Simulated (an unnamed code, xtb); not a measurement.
Breaking the Be1–H2 bond in BeH (multiplicity 2 held). Energies count from the point at 1.347 Å.


```json
[
 {"level": "GFN2-xTB", "energy at R = 5.390 Å (kJ/mol)": "337.6", "minus FCI/cc-pVDZ": "147.6", "cost": "-"},
 {"level": "U-HF/cc-pVDZ", "energy at R = 5.390 Å (kJ/mol)": "204.5", "minus FCI/cc-pVDZ": "14.6", "cost": "-"},
 {"level": "U-MP2/cc-pVDZ", "energy at R = 5.390 Å (kJ/mol)": "218.2", "minus FCI/cc-pVDZ": "28.2", "cost": "-"},
 {"level": "U-SCS-MP2/cc-pVDZ", "energy at R = 5.390 Å (kJ/mol)": "218.3", "minus FCI/cc-pVDZ": "28.3", "cost": "-"},
 {"level": "U-CCSD/cc-pVDZ", "energy at R = 5.390 Å (kJ/mol)": "188.4", "minus FCI/cc-pVDZ": "-1.5", "cost": "-"},
 {"level": "U-CCSD(T)/cc-pVDZ", "energy at R = 5.390 Å (kJ/mol)": "189.4", "minus FCI/cc-pVDZ": "-0.5", "cost": "×1"},
 {"level": "CASSCF(3,5)/cc-pVDZ", "energy at R = 5.390 Å (kJ/mol)": "158.3", "minus FCI/cc-pVDZ": "-31.7", "cost": "-"},
 {"level": "SC-NEVPT2 on CASSCF(3,5)/cc-pVDZ", "energy at R = 5.390 Å (kJ/mol)": "174.9", "minus FCI/cc-pVDZ": "-15.1", "cost": "-"},
 {"level": "FIC-NEVPT4(SD) on CASSCF(3,5)/cc-pVDZ", "energy at R = 5.390 Å (kJ/mol)": "183.7", "minus FCI/cc-pVDZ": "-6.2", "cost": "-"},
 {"level": "FIC-MRCISD on CASSCF(3,5)/cc-pVDZ", "energy at R = 5.390 Å (kJ/mol)": "186.9", "minus FCI/cc-pVDZ": "-3.1", "cost": "-"},
 {"level": "FIC-MRCISD+Q on CASSCF(3,5)/cc-pVDZ", "energy at R = 5.390 Å (kJ/mol)": "187.3", "minus FCI/cc-pVDZ": "-2.7", "cost": "-"},
 {"level": "FCI/cc-pVDZ", "energy at R = 5.390 Å (kJ/mol)": "190.0", "minus FCI/cc-pVDZ": "0.0", "cost": "×1"}
]
```

 Full CI is exact for the correlated electrons in its own basis alone.

The rows run from 158.3 (CASSCF(3,5)/cc-pVDZ) to 337.6 kJ/mol (GFN2-xTB). In cc-pVDZ the value moves U-HF 204.5, U-MP2 218.2, U-CCSD 188.4, U-CCSD(T) 189.4, a shift of -15.1 from U-HF to U-CCSD(T).

U- levels take the lowest unrestricted solution at each point, which mixes spins at long bonds. Active spaces are followed from rest. Full CI gives the lowest state of the spin. Curves can end on different states.

Cores are frozen in the correlated methods.

Doubts at one or more of the structures used: T1 above 0.05 (U-CCSD/cc-pVDZ, U-CCSD(T)/cc-pVDZ).

The values were computed with the unnamed code with Gaussian orbitals; xtb for the GFN methods. Values without a source in brackets are computed. The GFN methods have no spin term and hold the electronic entropy of 300 K.

Costs are rough ratios of core time to FCI/cc-pVDZ (about 0.5 s over the structures, on one shared machine); a dash marks a level with no comparable run of its own.
